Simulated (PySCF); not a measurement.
# NClO (nitrosyl chloride) at CCSDT/STO-6G

What is the vertical ionisation energy of NClO (nitrosyl chloride) at CCSDT/STO-6G? Input form: a Python script.

The calculation is run with PySCF 2.14.0.

19 further runs of the same task are left out: 8 that didn't finish, 11 set aside as unsound or not needed.

## (1) Starting point

NClO has 3 atoms, charge 0, and is taken as a singlet. As SMILES, `O=NCl`. The shape is that of a GFN2-xTB optimisation.

Bond lengths: O1–N2 1.163 Å, N2–Cl3 1.793 Å. Angles: O1–N2–Cl3 115.6°.

## (2) The energy at CCSDT/STO-6G

The input, input.py:

```python
# nitrosyl chloride
from pyscf import gto, scf, cc

mol = gto.M(
    atom='''
O    0.995450  -0.326040   0.512650
N    0.005860  -0.551390  -0.056070
Cl  -1.001310   0.877440  -0.456580
''',
    charge=0,
    basis='sto-6g',
    verbose=4,
    max_memory=1860,
)

mf = scf.RHF(mol)
mf.conv_tol = 1e-10
mf.kernel()
if not mf.converged:
    mf = mf.newton().run(mf.mo_coeff, mf.mo_occ)

mycc = cc.CCSDT(mf, frozen=7)
mycc.kernel()
energy = mycc.e_tot
print(f'total energy: {energy:.8f} hartree')
```

On the command line:

```sh
$ OMP_NUM_THREADS=1 python input.py
```

Log:

```text
PySCF version 2.14.0

[INPUT] num. atoms = 3
[INPUT] num. electrons = 32
[INPUT] charge = 0
[INPUT] spin (= nelec alpha-beta = 2S) = 0
[INPUT] symmetry False subgroup None
[INPUT] Mole.unit = angstrom
[INPUT] Symbol           X                Y                Z      unit          X                Y                Z       unit  Magmom
[INPUT]  1 O      0.995450000000  -0.326040000000   0.512650000000 AA    1.881127870698  -0.616126305653   0.968768097758 Bohr   0.0
[INPUT]  2 N      0.005860000000  -0.551390000000  -0.056070000000 AA    0.011073795090  -1.041976087824  -0.105956943804 Bohr   0.0
[INPUT]  3 Cl    -1.001310000000   0.877440000000  -0.456580000000 AA   -1.892201665788   1.658121290738  -0.862811153954 Bohr   0.0

nuclear repulsion = 89.0885641129567
number of shells = 11
number of NR pGTOs = 114
number of NR cGTOs = 19
basis = sto-6g
ecp = {}

******** <class 'pyscf.scf.hf.RHF'> ********
method = RHF
initial guess = minao
damping factor = 0
level_shift factor = 0
DIIS = <class 'pyscf.scf.diis.CDIIS'>
diis_start_cycle = 1
diis_space = 8
diis_damp = 0
SCF conv_tol = 1e-10
SCF conv_tol_grad = None
SCF max_cycles = 50
direct_scf = True
direct_scf_tol = 1e-13
Set gradient conv threshold to 1e-05
Initial guess from minao.
init E= -586.823808389682
  HOMO = -0.259639444750126  LUMO = -0.00554543918575368  gap/eV = 6.91425
cycle= 1 E= -586.59224316119  delta_E= 0.232  |g|= 0.527  |ddm|= 2.79
  HOMO = -0.353242839640139  LUMO = 0.0430155244578159  gap/eV = 10.78274
cycle= 2 E= -586.663959640711  delta_E= -0.0717  |g|= 0.387  |ddm|= 1.08
  HOMO = -0.357256802293669  LUMO = 0.10218376836001  gap/eV = 12.50201
cycle= 3 E= -586.702678780999  delta_E= -0.0387  |g|= 0.0505  |ddm|= 0.408
  HOMO = -0.360180420131772  LUMO = 0.144187272477039  gap/eV = 13.72454
cycle= 4 E= -586.705023072336  delta_E= -0.00234  |g|= 0.027  |ddm|= 0.125
  HOMO = -0.367483445763571  LUMO = 0.150568952790364  gap/eV = 14.09692
cycle= 5 E= -586.706179727772  delta_E= -0.00116  |g|= 0.00632  |ddm|= 0.159
  HOMO = -0.366640767951825  LUMO = 0.150627472906256  gap/eV = 14.07559
cycle= 6 E= -586.70621153824  delta_E= -3.18e-05  |g|= 0.00207  |ddm|= 0.0198
  HOMO = -0.367088590400597  LUMO = 0.150954524835102  gap/eV = 14.09667
cycle= 7 E= -586.706215371202  delta_E= -3.83e-06  |g|= 0.000555  |ddm|= 0.00741
  HOMO = -0.366992352284604  LUMO = 0.150780381546706  gap/eV = 14.08931
cycle= 8 E= -586.706215590867  delta_E= -2.2e-07  |g|= 5.06e-05  |ddm|= 0.00191
  HOMO = -0.367005294472485  LUMO = 0.150787341719337  gap/eV = 14.08986
cycle= 9 E= -586.706215593525  delta_E= -2.66e-09  |g|= 1.34e-05  |ddm|= 0.000182
  HOMO = -0.367004080753841  LUMO = 0.150783629852908  gap/eV = 14.08972
cycle= 10 E= -586.706215593748  delta_E= -2.24e-10  |g|= 3.32e-06  |ddm|= 6.54e-05
  HOMO = -0.367004615108506  LUMO = 0.150784140043971  gap/eV = 14.08975
cycle= 11 E= -586.706215593761  delta_E= -1.28e-11  |g|= 5.22e-07  |ddm|= 1.61e-05
  HOMO = -0.367004526121849  LUMO = 0.150784094829501  gap/eV = 14.08975
Extra cycle  E= -586.706215593761  delta_E= 1.14e-13  |g|= 3e-07  |ddm|= 1.16e-06
converged SCF energy = -586.706215593761

******** <class 'pyscf.cc.rccsdt.RCCSDT'> ********
RCCSDT nocc = 9, nmo = 12
Allocating only the i<=j<=k part of the T3 amplitude in memory
frozen orbitals 7
max_cycle = 50
conv_tol = 1e-07
conv_tol_normt = 1e-06
diis with the T3 amplitude
diis_space = 6
diis_start_cycle = 0
diis_start_energy_diff = 1e+09
einsum_backend: numpy
_make_eris_incore_RCCSDT
blksize  8    blksize_oovv  4    blksize_oooo  4    blksize_vvvv  1

WARN: A large `blksize` is being used, which may cause large memory consumption
      for storing contraction intermediates. If memory is sufficient, consider using
      `pyscf.cc.rccsdt_highm.RCCSDT` instead.

Approximate memory usage estimate
    T3 memory                34.8 KB
    R3 memory                34.8 KB
    Symmetrized T3 memory    19.0 KB
    ERIs memory               162 KB
    T1-ERIs memory            162 KB
    Intermediates memory      162 KB
    Block workspace          43.9 KB
    T3 einsum buffer         43.9 KB
Total estimated memory        662 KB
Init t2, MP2 energy = -586.850905640456  E_corr(MP2) -0.144690046695
Init E_corr(RCCSDT) = -0.144690046694829
cycle =  1  E_corr(RCCSDT) = -0.150049079701  dE = -5.359033005688e-03  norm(d tamps) = 7.94542873e-02
cycle =  2  E_corr(RCCSDT) = -0.165011328702  dE = -1.496224900111e-02  norm(d tamps) = 5.10141107e-02
cycle =  3  E_corr(RCCSDT) = -0.164207993045  dE =  8.033356570790e-04  norm(d tamps) = 2.89959625e-02
cycle =  4  E_corr(RCCSDT) = -0.169607052211  dE = -5.399059166931e-03  norm(d tamps) = 1.43263299e-02
cycle =  5  E_corr(RCCSDT) = -0.169824488057  dE = -2.174358458165e-04  norm(d tamps) = 4.81390784e-03
cycle =  6  E_corr(RCCSDT) = -0.169808200576  dE =  1.628748139171e-05  norm(d tamps) = 3.10036665e-03
cycle =  7  E_corr(RCCSDT) = -0.169861977059  dE = -5.377648348573e-05  norm(d tamps) = 1.30928934e-03
cycle =  8  E_corr(RCCSDT) = -0.169882572183  dE = -2.059512311581e-05  norm(d tamps) = 6.27599004e-04
cycle =  9  E_corr(RCCSDT) = -0.169896971133  dE = -1.439895072583e-05  norm(d tamps) = 3.07413739e-04
cycle = 10  E_corr(RCCSDT) = -0.169906160382  dE = -9.189248278058e-06  norm(d tamps) = 1.11471178e-04
cycle = 11  E_corr(RCCSDT) = -0.169903981601  dE =  2.178780683815e-06  norm(d tamps) = 6.26252303e-05
cycle = 12  E_corr(RCCSDT) = -0.169907680074  dE = -3.698473522412e-06  norm(d tamps) = 3.48901403e-05
cycle = 13  E_corr(RCCSDT) = -0.169908047256  dE = -3.671821188211e-07  norm(d tamps) = 1.35874965e-05
cycle = 14  E_corr(RCCSDT) = -0.169908165407  dE = -1.181510093373e-07  norm(d tamps) = 7.77186741e-06
cycle = 15  E_corr(RCCSDT) = -0.169908310191  dE = -1.447838939850e-07  norm(d tamps) = 4.19800505e-06
cycle = 16  E_corr(RCCSDT) = -0.169908189360  dE =  1.208314840961e-07  norm(d tamps) = 2.53718107e-06
cycle = 17  E_corr(RCCSDT) = -0.169908098347  dE =  9.101321421512e-08  norm(d tamps) = 1.40929319e-06
cycle = 18  E_corr(RCCSDT) = -0.169908077756  dE =  2.059041209757e-08  norm(d tamps) = 5.80450778e-07
RCCSDT converged
E(RCCSDT) = -586.8761236715175   E_corr = -0.1699080777562651
E_corr(same-spin) = -0.028900694268132
E_corr(oppo-spin) = -0.141007383488133
total energy: -586.87612367 hartree
```

It took 2 s on 1 thread of AMD EPYC 7R43 (Zen 3), shared host; peak memory 0.1 GiB.

## (3) The doublet cation at the same level

The input, calc.py:

```python
from pyscf import gto, scf, cc

mol = gto.M(
    atom='O 0.995450 -0.326040 0.512650; N 0.005860 -0.551390 -0.056070; Cl -1.001310 0.877440 -0.456580',
    verbose=4,
    max_memory=1860,
    spin=1,
    charge=1,
    basis='sto-6g',
)

myscf = scf.UHF(mol)
myscf.conv_tol = 1e-10
myscf.kernel()
if not myscf.converged:
    myscf = myscf.newton().run(myscf.mo_coeff, myscf.mo_occ)

mycc = cc.CCSDT(myscf, frozen=7)
mycc.kernel()
energy = mycc.e_tot
print(f'total energy: {energy:.8f} hartree')
```

On the command line:

```sh
$ OMP_NUM_THREADS=1 python calc.py
```

Log:

```text
PySCF version 2.14.0

[INPUT] num. atoms = 3
[INPUT] num. electrons = 31
[INPUT] charge = 1
[INPUT] spin (= nelec alpha-beta = 2S) = 1
[INPUT] symmetry False subgroup None
[INPUT] Mole.unit = angstrom
[INPUT] Symbol           X                Y                Z      unit          X                Y                Z       unit  Magmom
[INPUT]  1 O      0.995450000000  -0.326040000000   0.512650000000 AA    1.881127870698  -0.616126305653   0.968768097758 Bohr   0.0
[INPUT]  2 N      0.005860000000  -0.551390000000  -0.056070000000 AA    0.011073795090  -1.041976087824  -0.105956943804 Bohr   0.0
[INPUT]  3 Cl    -1.001310000000   0.877440000000  -0.456580000000 AA   -1.892201665788   1.658121290738  -0.862811153954 Bohr   0.0

nuclear repulsion = 89.0885641129567
number of shells = 11
number of NR pGTOs = 114
number of NR cGTOs = 19
basis = sto-6g
ecp = {}

******** <class 'pyscf.scf.uhf.UHF'> ********
method = UHF
initial guess = minao
damping factor = 0
level_shift factor = 0
DIIS = <class 'pyscf.scf.diis.CDIIS'>
diis_start_cycle = 1
diis_space = 8
diis_damp = 0
SCF conv_tol = 1e-10
SCF conv_tol_grad = None
SCF max_cycles = 50
direct_scf = True
direct_scf_tol = 1e-13
number electrons alpha = 16  beta = 15
Set gradient conv threshold to 1e-05
init E= -586.823808389682
[... the frontier-level lines of each cycle are left out ...]

cycle= 1 E= -586.150848652335  delta_E= 0.673  |g|= 0.489  |ddm|= 1.99
cycle= 2 E= -586.272392219145  delta_E= -0.122  |g|= 0.395  |ddm|= 1.11
cycle= 3 E= -586.355868946899  delta_E= -0.0835  |g|= 0.0619  |ddm|= 0.402
cycle= 4 E= -586.362187916266  delta_E= -0.00632  |g|= 0.0362  |ddm|= 0.146
cycle= 5 E= -586.365747394801  delta_E= -0.00356  |g|= 0.0157  |ddm|= 0.159
cycle= 6 E= -586.366594824672  delta_E= -0.000847  |g|= 0.014  |ddm|= 0.0514
cycle= 7 E= -586.367353436691  delta_E= -0.000759  |g|= 0.0139  |ddm|= 0.0431
cycle= 8 E= -586.367398150893  delta_E= -4.47e-05  |g|= 0.0139  |ddm|= 0.00252
cycle= 9 E= -586.365574875282  delta_E= 0.00182  |g|= 0.012  |ddm|= 0.116
cycle= 10 E= -586.364489479537  delta_E= 0.00109  |g|= 0.00712  |ddm|= 0.136
cycle= 11 E= -586.363953690659  delta_E= 0.000536  |g|= 0.00538  |ddm|= 0.12
cycle= 12 E= -586.363905947873  delta_E= 4.77e-05  |g|= 0.00406  |ddm|= 0.101
cycle= 13 E= -586.3639441958  delta_E= -3.82e-05  |g|= 0.0024  |ddm|= 0.0232
cycle= 14 E= -586.36391668456  delta_E= 2.75e-05  |g|= 0.00226  |ddm|= 0.0622
cycle= 15 E= -586.363940529954  delta_E= -2.38e-05  |g|= 0.00215  |ddm|= 0.014
cycle= 16 E= -586.363946712619  delta_E= -6.18e-06  |g|= 0.000799  |ddm|= 0.0206
cycle= 17 E= -586.363948860759  delta_E= -2.15e-06  |g|= 0.000476  |ddm|= 0.0139
cycle= 18 E= -586.363951232093  delta_E= -2.37e-06  |g|= 0.000259  |ddm|= 0.0122
cycle= 19 E= -586.363951419502  delta_E= -1.87e-07  |g|= 3.68e-05  |ddm|= 0.00252
cycle= 20 E= -586.363951415683  delta_E= 3.82e-09  |g|= 1.49e-05  |ddm|= 0.000588
cycle= 21 E= -586.363951416693  delta_E= -1.01e-09  |g|= 7.9e-06  |ddm|= 0.000187
cycle= 22 E= -586.363951416925  delta_E= -2.32e-10  |g|= 3.83e-06  |ddm|= 6.58e-05
cycle= 23 E= -586.363951416984  delta_E= -5.93e-11  |g|= 1.04e-06  |ddm|= 5.35e-05
Extra cycle  E= -586.363951416986  delta_E= -1.82e-12  |g|= 7.8e-07  |ddm|= 2.36e-06
converged SCF energy = -586.363951416986  <S^2> = 0.89543881  2S+1 = 2.1405035

******** <class 'pyscf.cc.uccsdt.UCCSDT'> ********
UCCSDT nocc = (np.int64(9), np.int64(8)), nmo = (12, 12)
Allocating only the i<=j<=k part of the T3 amplitude in memory
frozen orbitals 7
max_cycle = 50
conv_tol = 1e-07
conv_tol_normt = 1e-06
diis with the T3 amplitude
diis_space = 6
diis_start_cycle = 0
diis_start_energy_diff = 1e+09
einsum_backend: numpy
_make_eris_incore_UCCSDT
blksize_o_aaa     8    blksize_v_aaa     4
blksize_o_aab     8    blksize_v_aab     4

WARN: A large `blksize_v_aaa` is being used, which may cause large memory consumption
      for storing contraction intermediates. If memory is sufficient, consider using
      `pyscf.cc.uccsdt_highm.UCCSDT` instead.

WARN: A large `blksize_v_aab` is being used, which may cause large memory consumption
      for storing contraction intermediates. If memory is sufficient, consider using
      `pyscf.cc.uccsdt_highm.UCCSDT` instead.

Approximate memory usage estimate
    T3 memory                64.8 KB
    R3 memory                64.8 KB
    ERIs memory               486 KB
    T1-ERIs memory            486 KB
    Intermediates memory      486 KB
    Block workspace           324 KB
Init t2, MP2 energy = -0.160636815382803
Init E_corr(UCCSDT) = -0.160636815383526
cycle =  1  E_corr(UCCSDT) = -0.161791560000  dE = -1.154744616233e-03  norm(d tamps) = 1.27755953e-01
cycle =  2  E_corr(UCCSDT) = -0.177821228513  dE = -1.602966851356e-02  norm(d tamps) = 7.12491854e-02
cycle =  3  E_corr(UCCSDT) = -0.179925284851  dE = -2.104056337616e-03  norm(d tamps) = 4.80011882e-02
cycle =  4  E_corr(UCCSDT) = -0.191108552359  dE = -1.118326750810e-02  norm(d tamps) = 3.28119015e-02
cycle =  5  E_corr(UCCSDT) = -0.191446469094  dE = -3.379167353314e-04  norm(d tamps) = 1.22453362e-02
cycle =  6  E_corr(UCCSDT) = -0.191145428318  dE =  3.010407758810e-04  norm(d tamps) = 8.91243094e-03
cycle =  7  E_corr(UCCSDT) = -0.191606974363  dE = -4.615460440722e-04  norm(d tamps) = 5.87215221e-03
cycle =  8  E_corr(UCCSDT) = -0.191625146179  dE = -1.817181609112e-05  norm(d tamps) = 4.38565502e-03
cycle =  9  E_corr(UCCSDT) = -0.191727504869  dE = -1.023586906628e-04  norm(d tamps) = 3.46592528e-03
cycle = 10  E_corr(UCCSDT) = -0.191700269096  dE =  2.723577315628e-05  norm(d tamps) = 2.60839844e-03
cycle = 11  E_corr(UCCSDT) = -0.191762390577  dE = -6.212148042620e-05  norm(d tamps) = 1.94046991e-03
cycle = 12  E_corr(UCCSDT) = -0.191850014445  dE = -8.762386829084e-05  norm(d tamps) = 1.23975125e-03
cycle = 13  E_corr(UCCSDT) = -0.191885697531  dE = -3.568308614590e-05  norm(d tamps) = 7.19028691e-04
cycle = 14  E_corr(UCCSDT) = -0.191893000185  dE = -7.302654208424e-06  norm(d tamps) = 4.40008768e-04
cycle = 15  E_corr(UCCSDT) = -0.191897051171  dE = -4.050985622311e-06  norm(d tamps) = 2.88632107e-04
cycle = 16  E_corr(UCCSDT) = -0.191887735012  dE =  9.316159244654e-06  norm(d tamps) = 1.73049129e-04
cycle = 17  E_corr(UCCSDT) = -0.191880144781  dE =  7.590230610338e-06  norm(d tamps) = 1.19448016e-04
cycle = 18  E_corr(UCCSDT) = -0.191876010164  dE =  4.134617351520e-06  norm(d tamps) = 7.60576456e-05
cycle = 19  E_corr(UCCSDT) = -0.191873762680  dE =  2.247483416373e-06  norm(d tamps) = 5.64578975e-05
cycle = 20  E_corr(UCCSDT) = -0.191874423435  dE = -6.607543484027e-07  norm(d tamps) = 4.36158795e-05
cycle = 21  E_corr(UCCSDT) = -0.191875921550  dE = -1.498115209636e-06  norm(d tamps) = 2.99261402e-05
cycle = 22  E_corr(UCCSDT) = -0.191876537187  dE = -6.156372026056e-07  norm(d tamps) = 1.85463043e-05
cycle = 23  E_corr(UCCSDT) = -0.191877069190  dE = -5.320027353373e-07  norm(d tamps) = 1.06306967e-05
cycle = 24  E_corr(UCCSDT) = -0.191877248393  dE = -1.792032181813e-07  norm(d tamps) = 6.82052242e-06
cycle = 25  E_corr(UCCSDT) = -0.191877234071  dE =  1.432174112637e-08  norm(d tamps) = 4.22300428e-06
cycle = 26  E_corr(UCCSDT) = -0.191877188350  dE =  4.572113171397e-08  norm(d tamps) = 2.51121079e-06
cycle = 27  E_corr(UCCSDT) = -0.191877116783  dE =  7.156750436721e-08  norm(d tamps) = 1.75826693e-06
cycle = 28  E_corr(UCCSDT) = -0.191877078309  dE =  3.847374102639e-08  norm(d tamps) = 1.19873172e-06
cycle = 29  E_corr(UCCSDT) = -0.191877060086  dE =  1.822296696874e-08  norm(d tamps) = 8.48579916e-07
UCCSDT converged
E(UCCSDT) = -586.5558284770717   E_corr = -0.1918770600858525
E_corr(same-spin) = -0.0389445901412163
E_corr(oppo-spin) = -0.152932469944636
total energy: -586.55582848 hartree
```

Wall time 2.7 s (1 thread of AMD EPYC 7R43 (Zen 3), shared host); peak memory 0.1 GiB.

## (4) Summary of results

Level: CCSDT/STO-6G, 7 core orbitals frozen.

| quantity | value |
| --- | --- |
| singlet NClO: total energy | -586.87612 Eh |
| singlet NClO: dipole moment (Hartree–Fock density) | 1.29 D |
| singlet NClO: HOMO energy (Hartree–Fock orbitals) | -9.99 eV |
| singlet NClO: LUMO energy (Hartree–Fock orbitals) | 4.10 eV |
| singlet NClO: HOMO–LUMO gap (Hartree–Fock orbitals) | 14.09 eV |
| singlet NClO: correlation energy (7 core orbitals frozen) | -169.9 mEh |
| singlet NClO: T1 diagnostic | 0.021 |
| doublet cation: total energy | -586.55583 Eh |
| doublet cation: HOMO energy (Hartree–Fock orbitals) (highest over α and β) | -20.83 eV |
| doublet cation: LUMO energy (Hartree–Fock orbitals) (lowest over α and β) | -8.68 eV |
| doublet cation: correlation energy (7 core orbitals frozen) | -191.9 mEh |
| doublet cation: ⟨S²⟩ of the reference determinant | 0.895 |
| doublet cation: T1 diagnostic | 0.045 |
| vertical ionisation energy (to the doublet cation) | 8.716 eV |

What this shows: The vertical ionisation energy comes to 8.72 eV (841 kJ/mol). In a minimal basis such a difference can be off by several eV, whatever the method. The T1 diagnostic (singlet NClO) of 0.021 is above the customary mark for such species, so a single reference may not serve. ⟨S²⟩ (doublet cation) is 0.90 where a pure doublet has 0.75: the reference is spin-contaminated. The T1 diagnostic (doublet cation) of 0.045 is above the customary mark for such species, so a single reference may not serve.
